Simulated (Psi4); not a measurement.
# MP2/def2-QZVPPD (density fitting, density fitting for correlation, sweep point 7) run of BH3Cl− (SMILES [BH3-]Cl), part 2 of 2

Psi4 1.11.

## (3) The distorted shape

job.inp

```
memory 1.6 GB

molecule geom {
  -1 1
  B      1.03273155    -0.60475015     1.70519815
  Cl    -1.59844374     0.93815453    -2.63989070
  H      3.18832324    -0.99545103     1.06458099
  H      0.00757402    -2.50105253     2.45504147
  H      0.87798188     1.10594332     3.20839969
  units bohr
  symmetry c1
}

set basis def2-QZVPPD
set reference rhf
set puream true
set scf_type df
set num_frozen_docc 6

e, wfn = energy('mp2', return_wfn=True)
```

Run with:

```bash
$ psi4 -i job.inp -o job.out -n 1
```

job.out:

```text
Psi4 1.11 release

   => Loading Basis Set <=

    Name: DEF2-QZVPPD
    Role: ORBITAL
    Keyword: BASIS

         ---------------------------------------------------------
                                   SCF
                              RHF Reference
                        1 Threads,   1525 MiB Core
         ---------------------------------------------------------

  ==> Geometry <==

    Molecular point group: c1
    Full point group: C1

    Geometry (in Bohr), charge = -1, multiplicity = 1:

       Center              X                  Y                   Z               Mass
    ------------   -----------------  -----------------  -----------------  -----------------
         B            1.857608736964    -1.089204249041     3.067606470619    11.009305360000
         CL          -0.773566553036     0.453700430959    -1.277482379381    34.968852682000
         H            4.013200426964    -1.479905129041     2.426989310619     1.007825032230
         H            0.832451206964    -2.985506629041     3.817449790619     1.007825032230
         H            1.702859066964     0.621489220959     4.570808010619     1.007825032230

  Running in c1 symmetry.

  Rotational constants: A =      4.16713  B =      0.19691  C =      0.19690 [cm^-1]
  Rotational constants: A = 124927.40893  B =   5903.22836  C =   5902.86654 [MHz]
  Nuclear repulsion =   31.402341662255587

  Charge       = -1
  Multiplicity = 1
  Electrons    = 26
  Nalpha       = 13
  Nbeta        = 13

  ==> Algorithm <==

  SCF Algorithm Type is DF.
  DIIS enabled.
  MOM disabled.
  Fractional occupation disabled.
  Guess Type is SAD.
  Energy threshold   = 1.00e-08
  Density threshold  = 1.00e-08
  Integral threshold = 1.00e-12

  ==> Primary Basis <==

  Basis Set: DEF2-QZVPPD
    Blend: DEF2-QZVPPD
    Number of shells: 77
    Number of basis functions: 241
    Number of Cartesian functions: 289
    Spherical Harmonics?: true
    Max angular momentum: 4

   => Loading Basis Set <=

    Name: (DEF2-QZVPPD AUX)
    Role: JKFIT
    Keyword: DF_BASIS_SCF

  ==> Integral Setup <==

  DFHelper Memory: AOs need 0.120 GiB; user supplied 1.118 GiB.
  SCF_SUBTYPE=INCORE selected. In-core MEM_DF algorithm will be used.
  Using in-core AOs.

  ==> MemDFJK: Density-Fitted J/K Matrices <==

    J tasked:                   Yes
    K tasked:                   Yes
    wK tasked:                   No
    Memory [MiB]:              1144
    Algorithm:                 Core
    Schwarz Cutoff:           1E-12
    Mask sparsity (%):       3.4572
    Fitting Condition:        1E-10

   => Auxiliary Basis Set <=

  Basis Set: (DEF2-QZVPPD AUX)
    Blend: DEF2-UNIVERSAL-JKFIT
    Number of shells: 81
    Number of basis functions: 257
    Number of Cartesian functions: 304
    Spherical Harmonics?: true
    Max angular momentum: 4

  Minimum eigenvalue in the overlap matrix is 2.1703851425E-05.
  Reciprocal condition number of the overlap matrix is 2.3249174308E-06.
    Using symmetric orthogonalization.

  ==> Pre-Iterations <==

  SCF Guess: Superposition of Atomic Densities via on-the-fly atomic UHF (no occupation information).

   -------------------------
    Irrep   Nso     Nmo
   -------------------------
     A        241     241
   -------------------------
    Total     241     241
   -------------------------

  ==> Iterations <==

                           Total Energy        Delta E     RMS |[F,P]|

   @DF-RHF iter SAD:  -484.86385803499593   -4.84864e+02   0.00000e+00
   @DF-RHF iter   1:  -485.93533381526072   -1.07148e+00   1.25058e-03 ADIIS/DIIS
   @DF-RHF iter   2:  -485.97922759838900   -4.38938e-02   5.29407e-04 ADIIS/DIIS
   @DF-RHF iter   3:  -485.98467419800585   -5.44660e-03   7.45036e-05 DIIS
   @DF-RHF iter   4:  -485.98516360814904   -4.89410e-04   2.33958e-05 DIIS
   @DF-RHF iter   5:  -485.98523950126304   -7.58931e-05   7.36037e-06 DIIS
   @DF-RHF iter   6:  -485.98524653607086   -7.03481e-06   2.65520e-06 DIIS
   @DF-RHF iter   7:  -485.98524719734314   -6.61272e-07   6.79856e-07 DIIS
   @DF-RHF iter   8:  -485.98524725131432   -5.39712e-08   1.50465e-07 DIIS
   @DF-RHF iter   9:  -485.98524725382657   -2.51225e-09   3.12126e-08 DIIS
   @DF-RHF iter  10:  -485.98524725392321   -9.66338e-11   7.20327e-09 DIIS
  Energy and wave function converged.

  ==> Post-Iterations <==

    Orbital Energies [Eh]
    ---------------------

    Doubly Occupied:

       1A   -104.547863     2A    -10.271465     3A     -7.737970
       4A     -7.737749     5A     -7.737749     6A     -7.445110
       7A     -0.775545     8A     -0.527088     9A     -0.306021
      10A     -0.305690    11A     -0.195313    12A     -0.188560
      13A     -0.188557

    Virtual:

      14A      0.167079    15A      0.181828    16A      0.195314
      17A      0.195326    18A      0.229226    19A      0.229261
      20A      0.229719    21A      0.261202    22A      0.261211
      23A      0.302820    24A      0.320487    25A      0.320540
      26A      0.331387    27A      0.371505    28A      0.402082
      29A      0.423901    30A      0.423979    31A      0.455732
      32A      0.461549    33A      0.461624    34A      0.473301
      35A      0.473379    36A      0.496235    37A      0.502087
      38A      0.502135    39A      0.502853    40A      0.502904
      41A      0.523939    42A      0.532852    43A      0.532878
      44A      0.557998    45A      0.604092    46A      0.631311
      47A      0.631385    48A      0.685827    49A      0.685948
      50A      0.721519    51A      0.793819    52A      0.814886
      53A      0.815142    54A      0.847494    55A      0.859927
      56A      0.859963    57A      0.901462    58A      0.910725
      59A      0.910776    60A      0.929525    61A      0.929586
      62A      0.976357    63A      1.012441    64A      1.012561
      65A      1.087934    66A      1.111640    67A      1.183778
      68A      1.184012    69A      1.235883    70A      1.264907
      71A      1.265264    72A      1.397719    73A      1.397946
      74A      1.400319    75A      1.496575    76A      1.564119
      77A      1.584693    78A      1.584860    79A      1.660264
      80A      1.660439    81A      1.686990    82A      1.689623
      83A      1.689742    84A      1.698922    85A      1.726718
      86A      1.748861    87A      1.748996    88A      1.783676
      89A      1.783799    90A      1.831089    91A      1.832045
      92A      1.863469    93A      1.863479    94A      1.899196
      95A      1.900188    96A      1.900210    97A      1.940793
      98A      1.941082    99A      1.951711   100A      2.050016
     101A      2.050338   102A      2.161684   103A      2.162287
     104A      2.249022   105A      2.445175   106A      2.561972
     107A      2.572039   108A      2.572592   109A      2.717822
     110A      2.718114   111A      2.775548   112A      2.851548
     113A      2.851797   114A      2.890958   115A      2.981638
     116A      2.981759   117A      3.024987   118A      3.037592
     119A      3.038269   120A      3.062711   121A      3.107299
     122A      3.158440   123A      3.229434   124A      3.308324
     125A      3.309275   126A      3.620891   127A      3.620901
     128A      3.632165   129A      3.698224   130A      3.698633
     131A      3.709642   132A      3.854919   133A      3.855614
     134A      3.995754   135A      4.018881   136A      4.018963
     137A      4.062187   138A      4.062847   139A      4.075147
     140A      4.075217   141A      4.103410   142A      4.185494
     143A      4.186211   144A      4.231524   145A      4.233742
     146A      4.238280   147A      4.238280   148A      4.249906
     149A      4.252624   150A      4.252647   151A      4.258758
     152A      4.299901   153A      4.300920   154A      4.326045
     155A      4.326086   156A      4.417790   157A      4.598815
     158A      4.601233   159A      4.641613   160A      4.641753
     161A      4.666474   162A      4.666482   163A      4.721412
     164A      4.722377   165A      4.727068   166A      4.780803
     167A      4.782713   168A      4.790891   169A      4.864946
     170A      4.865712   171A      4.892475   172A      5.063078
     173A      5.214363   174A      5.215275   175A      5.367662
     176A      5.419652   177A      5.420351   178A      5.453235
     179A      5.933228   180A      6.349734   181A      6.481818
     182A      6.482347   183A      6.526653   184A      6.527396
     185A      6.741758   186A      7.164472   187A      7.165706
     188A      7.216272   189A      7.238795   190A      7.280155
     191A      7.281851   192A      7.524249   193A      7.622581
     194A      7.623407   195A      7.772099   196A      7.804883
     197A      7.805059   198A      7.904921   199A      7.905828
     200A      8.028278   201A      8.040768   202A      8.042666
     203A      8.267066   204A      8.597477   205A      8.598057
     206A      8.649186   207A      8.767651   208A      8.767702
     209A      8.866309   210A      8.926695   211A      8.927765
     212A      8.939699   213A      9.085610   214A      9.151054
     215A      9.191755   216A      9.192425   217A      9.248712
     218A      9.249869   219A      9.541471   220A      9.681429
     221A      9.682007   222A      9.740544   223A      9.743086
     224A      9.839313   225A      9.989479   226A     10.217944
     227A     10.218930   228A     11.131862   229A     11.674122
     230A     11.674139   231A     11.716593   232A     11.716617
     233A     11.768456   234A     20.709361   235A     29.894235
     236A     43.575178   237A     43.575179   238A     43.603583
     239A    100.328133   240A    104.706256   241A    530.433828

    Final Occupation by Irrep:
              A
    DOCC [    13 ]
    NA   [    13 ]
    NB   [    13 ]

  @DF-RHF Final Energy:  -485.98524725392321

   => Energetics <=

    Nuclear Repulsion Energy =             31.4023416622555871
    One-Electron Energy =                -738.8458205394183551
    Two-Electron Energy =                 221.4582316232395556
    Total Energy =                       -485.9852472539232053

Computation Completed

Properties will be evaluated at   0.000000,   0.000000,   0.000000 [a0]

Properties computed using the SCF density matrix

 Multipole Moments:

 ------------------------------------------------------------------------------------
     Multipole            Electronic (a.u.)      Nuclear  (a.u.)        Total (a.u.)
 ------------------------------------------------------------------------------------

 L = 1.  Multiply by 2.5417464519 to convert [e a0] to [Debye]
 Dipole X            :         -2.5679878            2.6859230            0.1179352
 Dipole Y            :          1.5082344           -1.5770365           -0.0688021
 Dipole Z            :         -4.2413924            4.4360790            0.1946866
 Magnitude           :                                                    0.2377925

 ------------------------------------------------------------------------------------

	total time  =          2 seconds =       0.03 minutes

  //>>>>>>>>>>>>>>>>>>>>>>>>>>>>>>>>>>>//
  //               DFMP2               //
  //<<<<<<<<<<<<<<<<<<<<<<<<<<<<<<<<<<<//

   => Loading Basis Set <=

    Name: (DEF2-QZVPPD AUX)
    Role: RIFIT
    Keyword: DF_BASIS_MP2

	 --------------------------------------------------------
	                          DF-MP2
	      2nd-Order Density-Fitted Moller-Plesset Theory
	              RMP2 Wavefunction,   1 Threads

	 --------------------------------------------------------

   => Auxiliary Basis Set <=

  Basis Set: (DEF2-QZVPPD AUX)
    Blend: DEF2-QZVPPD-RI
    Number of shells: 139
    Number of basis functions: 535
    Number of Cartesian functions: 696
    Spherical Harmonics?: true
    Max angular momentum: 5

	 --------------------------------------------------------
	                 NBF =   241, NAUX =   535
	 --------------------------------------------------------
	   CLASS    FOCC     OCC    AOCC    AVIR     VIR    FVIR
	   PAIRS       6      13       7     228     228       0
	 --------------------------------------------------------

	-----------------------------------------------------------
	 ==================> DF-MP2 Energies <====================
	-----------------------------------------------------------
	 Reference Energy          =    -485.9852472539232053 [Eh]
	 Singles Energy            =      -0.0000000000000000 [Eh]
	 Same-Spin Energy          =      -0.0698563729642176 [Eh]
	 Opposite-Spin Energy      =      -0.2848566679779271 [Eh]
	 Correlation Energy        =      -0.3547130409421447 [Eh]
	 Total Energy              =    -486.3399602948653637 [Eh]
	-----------------------------------------------------------
	 ================> DF-SCS-MP2 Energies <==================
	-----------------------------------------------------------
	 SCS Same-Spin Scale       =       0.3333333333333333 [-]
	 SCS Opposite-Spin Scale   =       1.2000000000000000 [-]
	 SCS Same-Spin Energy      =      -0.0232854576547392 [Eh]
	 SCS Opposite-Spin Energy  =      -0.3418280015735125 [Eh]
	 SCS Correlation Energy    =      -0.3651134592282517 [Eh]
	 SCS Total Energy          =    -486.3503607131514741 [Eh]
	-----------------------------------------------------------

	total time  =          0 seconds =       0.00 minutes

    Psi4 run time: 0:00:02.83
```

Run time: 3.9 s. Hardware: 1 thread of Intel Xeon Platinum 8488C (Sapphire Rapids), shared host; peak memory 0.48 GiB.

## (4) Results

This closing draws on all 2 parts.

At MP2/def2-QZVPPD (density fitting, density fitting for correlation, sweep point 7), 6 core orbitals frozen:

| quantity | value |
| --- | --- |
| first shape: total energy | -486.37955 Eh |
| first shape: HOMO energy (Hartree–Fock orbitals) | -5.02 eV |
| first shape: LUMO energy (Hartree–Fock orbitals) | 4.28 eV |
| first shape: HOMO–LUMO gap (to an unbound level, set by the basis) | 9.31 eV |
| first shape: correlation energy (6 core orbitals frozen) | -370.5 mEh |
| distorted shape: total energy | -486.33996 Eh |
| distorted shape: HOMO energy (Hartree–Fock orbitals) | -5.13 eV |
| distorted shape: LUMO energy (Hartree–Fock orbitals) | 4.55 eV |
| distorted shape: HOMO–LUMO gap (to an unbound level, set by the basis) | 9.68 eV |
| distorted shape: correlation energy (6 core orbitals frozen) | -354.7 mEh |
| energy change with the B1–Cl2 bond stretched from 1.873 to 2.809 Å | 1.077 eV |

With the B1–Cl2 bond stretched from 1.873 to 2.809 Å the energy rises by 1.08 eV (104 kJ/mol). The first shape isn't relaxed at this level, so the change isn't measured from a minimum.
